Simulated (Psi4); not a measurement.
# C2H2S (ethenethione): wB97X/def2-TZVP

What is the energy change on altering one bond length of C2H2S (ethenethione) at wB97X/def2-TZVP? 

The results are computed with Psi4 1.11.

3 further runs of the same task are left out: 3 set aside as unsound or not needed.

## 1. The system as given

The species is C2H2S (5 atoms), meant as a singlet with charge 0. As SMILES, `C=C=S`. Geometry: relaxed at PBE0-D4/def2-TZVP.

Bond lengths: C1–C2 1.303 Å, C2–S3 1.551 Å, C1–H4 1.084 Å, C1–H5 1.084 Å. Angles: C1–C2–S3 180.0°, C2–C1–H4 120.5°, C2–C1–H5 120.5°, H4–C1–H5 118.9°.

## 2. Energy and gradient at wB97X/def2-TZVP

c2h2s.xyz reads:

```xyz
5
C2H2S
C      0.548210    -0.249340     0.104130
C     -0.620590     0.282310    -0.117960
S     -2.011740     0.915010    -0.382210
H      1.399960     0.016540    -0.510810
H      0.684170    -0.964520     0.906870
```

c2h2s.py reads:

```python
import psi4

psi4.set_memory('1600 MB')
psi4.set_num_threads(1)
psi4.core.set_output_file('c2h2s.out', False)

with open('c2h2s.xyz') as f:
    atoms = ''.join(f.readlines()[2:])
molecule = psi4.geometry('0 1\n' + atoms + 'symmetry c1')

psi4.set_options({
    'basis': 'def2-TZVP',
    'puream': True,
    'e_convergence': 1e-09,
    'd_convergence': 1e-08,
    'scf_type': 'pk',
    'dft_radial_points': 99,
    'dft_spherical_points': 590,
})

e_tot, wfn = psi4.gradient("WB97X", return_wfn=True)
psi4.oeprop(wfn, "DIPOLE", "LOWDIN_CHARGES", "MAYER_INDICES", title="WB97X")
print('gradient / Eh bohr^-1')
print(e_tot.np.round(6))
print(f'energy = {wfn.energy():.10f} Eh')
for k, v in sorted(psi4.core.scalar_variables().items()):
    print(f'{k:45s} {v:18.10f}')
```

Started as:

```console
$ python c2h2s.py
```

c2h2s.out, cut to the lines that bear on the results:

```text
[...]
  Running in c1 symmetry.
[...]
  Nuclear repulsion =   79.173432669101587
[...]
  Multiplicity = 1
[...]
  Nalpha       = 15
  Nbeta        = 15
[...]
    Number of basis functions: 111
[...]
   @RKS iter   1:  -475.41305543060895   -4.57466e-01   5.23220e-03 DIIS/ADIIS
[...]
   @RKS iter  12:  -475.56304249949414   -1.42677e-11   6.64866e-09 DIIS
[...]
    Orbital Energies [Eh]
    ---------------------
    Doubly Occupied:
       1A    -88.854489     2A    -10.351674     3A    -10.269649
       4A     -8.044062     5A     -6.004311     6A     -6.003479
       7A     -5.996999     8A     -0.966027     9A     -0.866201
      10A     -0.639437    11A     -0.578172    12A     -0.542221
      13A     -0.477730    14A     -0.420215    15A     -0.324120
[...]
  @RKS Final Energy:  -475.56304249949414
   => Energetics <=
    Nuclear Repulsion Energy =             79.1734326691015866
    One-Electron Energy =                -810.1751546334314753
    Two-Electron Energy =                 282.9763769417989465
    DFT Exchange-Correlation Energy =     -27.5376974769631317
    Empirical Dispersion Energy =           0.0000000000000000
    VV10 Nonlocal Energy =                  0.0000000000000000
    Total Energy =                       -475.5630424994941450
[...]
  -Total Gradient:
     Atom            X                  Y                   Z
    ------   -----------------  -----------------  -----------------
       1        0.000266952988    -0.000115572471     0.000039533974
       2       -0.000498970781     0.000228627606    -0.000095472173
       3       -0.001496536726     0.000678833397    -0.000282183538
       4        0.001167692134    -0.000088378297    -0.000303124674
       5        0.000679480226    -0.000757466907     0.000663755292
[...]
 Multipole Moments:
 ------------------------------------------------------------------------------------
     Multipole            Electronic (a.u.)      Nuclear  (a.u.)        Total (a.u.)
 ------------------------------------------------------------------------------------
 L = 1.  Multiply by 2.5417464519 to convert [e a0] to [Debye]
 Dipole X            :         -3.5600886            3.9692662            0.4091775
 Dipole Y            :          1.6193148           -1.8054212           -0.1861064
 Dipole Z            :         -0.6764711            0.7542382            0.0777671
 Magnitude           :                                                    0.4561903
[...]
```

Standard output:

```text
gradient / Eh bohr^-1
[[ 2.670e-04 -1.160e-04  4.000e-05]
 [-4.990e-04  2.290e-04 -9.500e-05]
 [-1.497e-03  6.790e-04 -2.820e-04]
 [ 1.168e-03 -8.800e-05 -3.030e-04]
 [ 6.790e-04 -7.570e-04  6.640e-04]]
energy = -475.5630424995 Eh
CURRENT ENERGY                                   -475.5630424995
CURRENT REFERENCE ENERGY                         -475.5630424995
DD SOLVATION ENERGY                                 0.0000000000
DFT FUNCTIONAL TOTAL ENERGY                      -475.5630424995
DFT TOTAL ENERGY                                 -475.5630424995
DFT VV10 ENERGY                                     0.0000000000
DFT XC ENERGY                                     -27.5376974770
GRID ELECTRONS ALPHA                               14.9999999966
GRID ELECTRONS BETA                                14.9999999966
GRID ELECTRONS TOTAL                               29.9999999932
NUCLEAR REPULSION ENERGY                           79.1734326691
ONE-ELECTRON ENERGY                              -810.1751546334
PCM POLARIZATION ENERGY                             0.0000000000
PE ENERGY                                           0.0000000000
SCF ITERATION ENERGY                             -475.5630424995
SCF ITERATIONS                                     12.0000000000
SCF TOTAL ENERGY                                 -475.5630424995
TWO-ELECTRON ENERGY                               282.9763769418
XC GRID RADIAL POINTS                              99.0000000000
XC GRID SPHERICAL POINTS                          590.0000000000
XC GRID TOTAL POINTS                           276853.0000000000
```

It took 35 s on 1 thread of Intel Xeon Platinum 8375C at 2.90GHz (Ice Lake), shared host; peak memory 0.77 GiB.

## 3. The distorted shape: a single-point energy at wB97X/def2-TZVP

calc.inp reads:

```
memory 1600 MB

molecule geom {
  C      0.480232     0.108238    -0.297227
  C     -0.688568     0.639888    -0.519317
  S     -2.079718     1.272588    -0.783567
  H      1.331982     0.374118    -0.912167
  H      0.684170    -0.964520     0.906870
  symmetry c1
  no_reorient
  no_com
}

set basis def2-TZVP
set reference rks
set puream true
set e_convergence 1e-09
set d_convergence 1e-08
set scf_type pk
set dft_radial_points 99
set dft_spherical_points 590

energy('wb97x')
```

Started as:

```console
$ psi4 calc.inp calc.out -n 1
```

calc.out, cut to the lines that bear on the results:

```text
[...]
  Running in c1 symmetry.
[...]
  Nuclear repulsion =   77.606867000303282
[...]
  Multiplicity = 1
[...]
  Nalpha       = 15
  Nbeta        = 15
[...]
    Number of basis functions: 111
[...]
   @RKS iter   1:  -475.32378290714769   -5.50873e-01   5.08455e-03 DIIS/ADIIS
[...]
   @RKS iter  13:  -475.48060542422002   -2.55795e-12   2.49110e-09 DIIS
[...]
    Orbital Energies [Eh]
    ---------------------
    Doubly Occupied:
       1A    -88.856624     2A    -10.350988     3A    -10.307724
       4A     -8.046093     5A     -6.006365     6A     -6.005626
       7A     -5.998902     8A     -0.964826     9A     -0.857317
      10A     -0.625969    11A     -0.548704    12A     -0.508472
      13A     -0.478279    14A     -0.407804    15A     -0.324963
[...]
  @RKS Final Energy:  -475.48060542422002
   => Energetics <=
    Nuclear Repulsion Energy =             77.6068670003032821
    One-Electron Energy =                -807.0436026237466649
    Two-Electron Energy =                 281.3891316831812901
    DFT Exchange-Correlation Energy =     -27.4330014839579341
    Empirical Dispersion Energy =           0.0000000000000000
    VV10 Nonlocal Energy =                  0.0000000000000000
    Total Energy =                       -475.4806054242200162
[...]
 Multipole Moments:
 ------------------------------------------------------------------------------------
     Multipole            Electronic (a.u.)      Nuclear  (a.u.)        Total (a.u.)
 ------------------------------------------------------------------------------------
 L = 1.  Multiply by 2.5417464519 to convert [e a0] to [Debye]
 Dipole X            :         61.8260246          -61.4337718            0.3922528
 Dipole Y            :        -46.0348661           45.8443060           -0.1905601
 Dipole Z            :         33.0489151          -32.9599096            0.0890056
 Magnitude           :                                                    0.4450813
[...]
```

Run time: 23 s. Hardware: 1 thread of Intel Xeon Platinum 8375C at 2.90GHz (Ice Lake), shared host; peak memory 0.78 GiB.

## 4. Summary of results

Level: wB97X/def2-TZVP.

| quantity | value |
| --- | --- |
| first shape: total energy | -475.56304 Eh |
| first shape: dipole moment | 1.16 D |
| first shape: HOMO energy | -8.82 eV |
| first shape: LUMO energy | 0.04 eV |
| first shape: HOMO–LUMO gap | 8.86 eV |
| first shape: largest force on an atom | 0.086 eV/Å |
| distorted shape: total energy | -475.48061 Eh |
| distorted shape: dipole moment | 1.13 D |
| distorted shape: HOMO energy | -8.84 eV |
| distorted shape: LUMO energy | -0.77 eV |
| distorted shape: HOMO–LUMO gap | 8.07 eV |
| energy change with the C1–H5 bond stretched from 1.084 to 1.625 Å | 2.243 eV |

In words: With the C1–H5 bond stretched from 1.084 to 1.625 Å the energy rises by 2.24 eV (52 kcal/mol). The first shape isn't relaxed at this level, so the change isn't measured from a minimum.
